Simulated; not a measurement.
Input file for the program: R-PBE0/def2-TZVPPD on SiH4 (SMILES [SiH4]) with ghost functions, monomers drawn apart or pushed together. Files ending in .json are basis or fitting sets from the Basis Set Exchange.

Input:
```yaml
crystal:
  periodic: [false, false, false]
  atoms:
    - {symbol: Si, position_ang: [0.23949382, -0.04746047, 0.12882247]}
    - {symbol: H, position_ang: [-1.01343314, 0.27948020, 0.84835367]}
    - {symbol: H, position_ang: [0.51101619, -1.49675428, 0.24324508]}
    - {symbol: H, position_ang: [1.35957001, 0.72867556, 0.70052599]}
    - {symbol: H, position_ang: [0.07057473, 0.30685597, -1.29997845]}
basis:
  gaussian:
    orbitals: def2-TZVPPD.json
    ghost_atoms:
      - {symbol: F, position_ang: [0.19985785, -0.54242089, 5.98339917]}
      - {symbol: C, position_ang: [-0.61829290, 0.35733524, 6.60197256]}
      - {symbol: F, position_ang: [-0.03398685, 1.58448486, 6.53798599]}
      - {symbol: H, position_ang: [-0.71963122, 0.06985734, 7.64957067]}
      - {symbol: H, position_ang: [-1.56657384, 0.39125349, 6.06431053]}
hamiltonian:
  xc: {name: PBE0}
scf: {lower_state_search: off}
```

### Question
Give the final energy of this run.

### Answer
-291.7567 hartree.
